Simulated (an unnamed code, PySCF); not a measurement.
Breaking the B2–F1 bond in BF3 (SMILES FB(F)F) (multiplicity 1 held, fragments rigid). Energies count from the point at 1.316 Å.
Geometry at that point (charge 0, multiplicity 1):
```xyz
4

F      1.18119    -0.57672     0.05550
B      0.00000     0.00000     0.00000
F     -1.08952    -0.73571    -0.05074
F     -0.09167     1.31243    -0.00475
```

Restricted levels (R-, RO-) in cc, def2 and unpolarised 6-31G sets keep to the state of the molecule at rest. U- levels take the lowest unrestricted solution at each point, which mixes spins at long bonds. Curves can end on different states.

Rows in 6-31G* carry no dispersion term and start afresh at each structure (6-31G* with six Cartesian d functions).

The values were computed with the unnamed code (Gaussian basis) for Hartree–Fock, density functionals and correlated methods; PySCF for 6-31G* rows. Values without a source in brackets are computed.

Energies in eV.

| R (Å) | R-HF/6-31G* | R-PBE/cc-pVTZ | U-PBE/cc-pVTZ | U-r2SCAN/cc-pVTZ | R-B3LYP/cc-pVTZ | U-B3LYP/cc-pVTZ |
|---|---|---|---|---|---|---|
| 1.053 | 2.79 | 3.03 | 3.03 | 2.87 | 2.88 | 2.88 |
| 1.184 | 0.44 | 0.59 | 0.59 | 0.51 | 0.52 | 0.52 |
| 1.316 | 0.00 | 0.00 | 0.00 | 0.00 | 0.00 | 0.00 |
| 1.447 | 0.44 | 0.25 | 0.25 | 0.32 | 0.31 | 0.31 |
| 1.579 | 1.27 | 0.86 | 0.86 | 1.00 | 0.98 | 0.98 |
| 1.776 | 2.73 | 1.98 | 1.98 | 2.21 | 2.18 | 2.18 |
| 1.973 | 4.16 | 3.07 | 3.07 | 3.38 | 3.35 | 3.35 |
| 2.302 | 6.23 | 4.60 | 4.60 | 5.01 | 4.99 | 4.99 |
| 2.631 | 7.87 | 5.73 | 5.71 | 6.02 | 6.20 | 6.05 |
| 3.026 | 9.39 | 6.65 | 6.41 | 6.62 | 7.22 | 6.67 |
| 3.552 | 10.83 | 7.36 | 6.84 | 6.99 | 8.06 | 7.05 |
| 4.210 | 11.87 | 7.81 | 7.06 | 7.17 | 8.61 | 7.24 |

Doubts at one or more of the structures used: a restricted determinant that unrestricted orbitals would lower (R-HF/6-31G*, R-PBE/cc-pVTZ, R-B3LYP/cc-pVTZ); a spin-contaminated determinant (U-PBE/cc-pVTZ, U-r2SCAN/cc-pVTZ, U-B3LYP/cc-pVTZ).

The unnamed code is a program for electronic structure.
